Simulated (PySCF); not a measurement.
C₄H₁₁P.
Atom-mapped SMILES: `[CH3:1][CH2:2][PH:3][CH2:4][CH3:5]`

The computed photoelectron lines, unassigned: C 1s: 290.42 (area 2), 290.64 (area 2) eV; P 1s: 2149.45 eV; P 2p3/2: 135.90 eV.

Computed with PySCF 2.14.0, delta-SCF UKS SCAN, pcX-2 on the ionised atom, pcseg-1 elsewhere, spin-free X2C. One conformer (not necessarily the lowest) at the PBE0-D3(BJ)/def2-SVP geometry, without solvent, vibrations or thermal averaging.

Task: Which carbon gives which C 1s line?

Result: 290.42 eV: C2/C4 (sp3 carbon bound to phosphorus); 290.64 eV: C1/C5 (methyl carbon). The 2 C 1s values lie within 0.22 eV of each other; Gaussian lines of 0.5 eV full width would blend them into one maximum.

Bonded neighbours of each site: C1/C5: C and 3 H; C2/C4: C, 2 H and P; P3: 2 C and H.

Task: What is the longest wavelength that can ionise C 1s of C2/C4 vertically?

Result: λ = hc/E = 12398.42 eV Å / 290.42 eV = 42.691 Å.

Atoms equivalent by their bonding share one computed value, that of the first of them. Spin–orbit and ligand-field terms were added within each 2p shell after the spin-free SCF. 2p1/2 minus 2p3/2 (ligand field included): P 0.90 eV.

The run took 27 s of wall time on one thread of an Arm Neoverse V1, shared host with 32 logical CPUs at a one-minute load of 24, and the process peaked at 0.63 GiB of memory.

The values belong to the conformer `[CH3:1][CH2:2][PH:3][CH2:4][CH3:5]`: C1–C2–P3–C4 169°, C2–P3–C4–C5 -169°.
